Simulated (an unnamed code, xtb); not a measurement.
**Relative energy of two isomers of CH2F2OS**

We compare I, `OSC(F)F`, a singlet, with II, `FC(F)OS`, a singlet. Both are isolated molecules in the gas phase, relaxed with B3LYP/6-31G*; the shapes shown needn't be the lowest conformers.

I (Å):

```xyz
7

C    -1.0220    0.3823    0.7194
F    -1.8261    1.3786    1.1631
F    -1.3622   -0.7438    1.4084
O     0.7895    0.8340    2.6371
S     0.7412    0.7573    0.9550
H     0.8675   -0.0833    2.9550
H    -1.1906    0.2238   -0.3529
```

II (Å):

| atom | x (Å) | y (Å) | z (Å) |
| --- | --- | --- | --- |
| C | -0.8377 | 1.0757 | -2.8184 |
| F | -1.4232 | 1.7925 | -3.8142 |
| F | 0.3430 | 0.6213 | -3.2692 |
| O | -0.5409 | 1.9015 | -1.7441 |
| S | -1.9033 | 2.3975 | -0.8543 |
| H | -1.4967 | 0.2433 | -2.5530 |
| H | -2.3033 | 3.4003 | -1.6741 |

Runs give these differences E(II) − E(I): GFN2-xTB −8.2 kcal/mol; HF/STO-3G −5.8 kcal/mol (at GFN2-xTB geometries); r2SCAN-D4/def2-SVP −7.2 kcal/mol (at GFN2-xTB geometries).

Problem. Estimate E(II) − E(I) at the level CCSD(T)/def2-SVP + ΔMP2/def2-TZVPP.

Solution. Calculated at CCSD(T)/def2-SVP + ΔMP2/def2-TZVPP: E(II) − E(I) = −3.9 kcal/mol, so structure II lies lower.

The same difference at several levels:

```json
{"level": "GFN2-xTB", "geometry": "GFN2-xTB", "E(II) − E(I) (kcal/mol)": "−8.2", "departure from the last row (kcal/mol)": "−4.3", "job, with rough time for the two": "optimisation"}
{"level": "HF/STO-3G", "geometry": "GFN2-xTB", "E(II) − E(I) (kcal/mol)": "−5.8", "departure from the last row (kcal/mol)": "−1.9", "job, with rough time for the two": "single point, 0.77 s"}
{"level": "r2SCAN-D4/def2-SVP", "geometry": "GFN2-xTB", "E(II) − E(I) (kcal/mol)": "−7.2", "departure from the last row (kcal/mol)": "−3.3", "job, with rough time for the two": "single point, 8.4 s"}
{"level": "B3LYP/6-31G*", "geometry": "B3LYP/6-31G*", "E(II) − E(I) (kcal/mol)": "−7.8", "departure from the last row (kcal/mol)": "−3.9", "job, with rough time for the two": "optimisation, 62 s"}
{"level": "HF/def2-SVP", "geometry": "B3LYP/6-31G*", "E(II) − E(I) (kcal/mol)": "−12.3", "departure from the last row (kcal/mol)": "−8.4", "job, with rough time for the two": "part of the CCSD(T) run"}
{"level": "MP2/def2-SVP", "geometry": "B3LYP/6-31G*", "E(II) − E(I) (kcal/mol)": "−8.6", "departure from the last row (kcal/mol)": "−4.7", "job, with rough time for the two": "part of the CCSD(T) run"}
{"level": "CCSD(T)/def2-SVP", "geometry": "B3LYP/6-31G*", "E(II) − E(I) (kcal/mol)": "−9.2", "departure from the last row (kcal/mol)": "−5.3", "job, with rough time for the two": "single point"}
{"level": "CCSD(T)/def2-SVP + ΔMP2/def2-TZVPP", "geometry": "B3LYP/6-31G*", "E(II) − E(I) (kcal/mol)": "−3.9", "departure from the last row (kcal/mol)": "", "job, with rough time for the two": "single point, 29 s"}
```

As drawn, II has 1 C–O, 1 S–H in place of 1 C–S, 1 O–H.

None of the levels shown reverses the order. The largest departure from CCSD(T)/def2-SVP + ΔMP2/def2-TZVPP is that of HF/def2-SVP, 8.4 kcal/mol. The last row adds to CCSD(T) the change of the MP2 difference between the two basis sets, here +5.3 kcal/mol, a large step that makes the value less sure.

With harmonic frequencies from B3LYP/6-31G* (ideal gas, rigid rotor, one conformer each, 298.15 K, 1 atm): on the last row, ΔE + ΔZPE = −4.6, ΔH = −4.7, ΔG = −4.3 kcal/mol.

The correlated steps freeze 9 core orbitals. Programs: unnamed code, xtb 6.7.1; the last row on 1 thread of AMD EPYC (Zen 3) on a shared host.
